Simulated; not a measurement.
in.yaml

```yaml
crystal:
  periodic: [false, false, false]
  atoms:
    - {symbol: O, position_ang: [0.000000, 0.000000, 0.416814]}
    - {symbol: Mg, position_ang: [0.000000, 0.000000, -2.278075]}
    - {symbol: H, position_ang: [0.000000, 0.000000, 1.861261]}
basis:
  gaussian: {orbitals: 6-31G}
magnetization: {spin_polarized: false, initial_magnetization: 1}
correlation: {method: fci, electrons: outside_noble_gas}
```

```sh
$ dft run in.yaml --threads 1 --pin off --events-out ev --progress --plain --max-ram 2393MiB
```

Log:

```
433 factors; integrals over basis functions are off by at most 1.7e-7 eV
mean field evaluation 1: about -7472.4379 eV, gradient 4.8e1 eV
mean field evaluation 2: about -7472.4391 eV, gradient 4.8e1 eV
mean field evaluation 4: about -7477.8343 eV, gradient 1.4e1 eV
mean field evaluation 8: about -7478.5805 eV, gradient 2.7e-1 eV
mean field evaluation 16: about -7479.4930 eV, gradient 3.1e0 eV
mean field evaluation 32: about -7479.5661 eV, gradient 7.7e-7 eV
mean field evaluation 64: about -7479.5661 eV, gradient 9.5e-6 eV
mean field evaluation 96: about -7476.8778 eV, gradient 7.0e0 eV
mean field -7479.56610470 eV, -274.8689845157 hartree, gradient 3.3e-6 eV, S^2 0.750000; 6 other end points of the search recorded, 0 dependent functions left out
mean field evaluation 128: about -7478.5847 eV, gradient 6.6e-2 eV
mean field evaluation 160: about -7478.4312 eV, gradient 3.5e0 eV
mean field evaluation 192: about -7479.5285 eV, gradient 7.4e-2 eV
mean field evaluation 224: about -7476.8892 eV, gradient 2.4e0 eV
mean field evaluation 256: about -7479.9302 eV, gradient 8.2e-1 eV
mean field evaluation 288: about -7479.4880 eV, gradient 7.3e-1 eV
determinant -7479.56610470 eV, -274.8689845157 hartree, with singles and doubles -7483.89581086 eV, -275.0280982825 hartree
determinant -7478.58106616 eV, -274.8327850171 hartree, with singles and doubles -7483.09957763 eV, -274.9988372507 hartree
6 core orbitals not correlated: weight in the atoms' cores, before any rotation towards them, 1.000 or more for the frozen orbitals, at most 0.000 for the correlated occupied ones
reference -7479.56610470 eV, -274.8689845157 hartree; 5, 4 occupied and 13, 14 virtual orbitals, 433 factors
state -7483.99935644 eV, -275.0319035124 hartree
Total energy: -7483.99935644 eV, -275.0319035124 hartree
```

Natural occupations: 1.9874 1.9796 1.8840 1.8403 0.9942 0.1278 0.0522 0.0510 0.0411 0.0175 0.0086 0.0074 0.0038 0.0038 0.0008 0.0002 0.0002 0.0001.

Ran on 1 thread of Arm Neoverse V1, shared host: 2.9 min wall, 0.86 GiB peak host memory.
